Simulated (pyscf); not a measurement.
H₃Ge–AsH₂ (SMILES [GeH3][AsH2]) + GaH₃ (SMILES [GaH3]) → H₂Ga–AsH–GeH₃ (SMILES [GaH2][AsH][GeH3]) + H₂ (SMILES [H][H]), a four-centre exchange (singlet surface; As–H, Ga–H broken, As–Ga, H–H formed). Optimised with ωB97X-D3(BJ)/def2-SVP in PySCF. Energies in kcal/mol from the separated reactants.

AM1 to PM7: differences of heats of formation from MOPAC, which are fitted to 298 K values and so differ in kind from electronic energies by zero-point and thermal terms. 

In single points AM1 puts the saddle at -40.4 kcal/mol and the reaction energy at -49.4 kcal/mol. Should these be trusted to within a few kcal/mol? Compare with ωB97M-D3(BJ)/def2-TZVP.

ωB97M-D3(BJ)/def2-TZVP gives ΔE‡ = 18.9 kcal/mol and ΔE = -10.5 kcal/mol. AM1 lies 59.4 kcal/mol under it in the barrier and 38.8 kcal/mol under it in the reaction energy, so on this step it does not hold to within 3.0 kcal/mol. At AM1 this geometry lies under one side, so its ΔE‡ may be no barrier of that level. ωB97M-D3(BJ)/def2-TZVP has limits of its own. On the reactant side the descent ends in a complex, 6.7 kcal/mol under the separated species and 19.6 kcal/mol under the saddle at ωB97X-D3(BJ)/def2-TZVP. On the product side the descent ends in an adduct with a Ga–Ge contact, 1.6 kcal/mol under the separated species and 33.0 kcal/mol under the saddle at ωB97X-D3(BJ)/def2-TZVP. At the saddle there is also a short Ga–H contact that neither side keeps. At ωB97X-D3(BJ)/def2-TZVP the barrier from the zero used here is 12.9 kcal/mol. The H₂Ga–AsH–GeH₃ minimum used here is bent so far at As that Ga and Ge are in short contact. One saddle was located; it need not be the lowest between these sides. In the def2 sets elements up to Kr have no core potential.
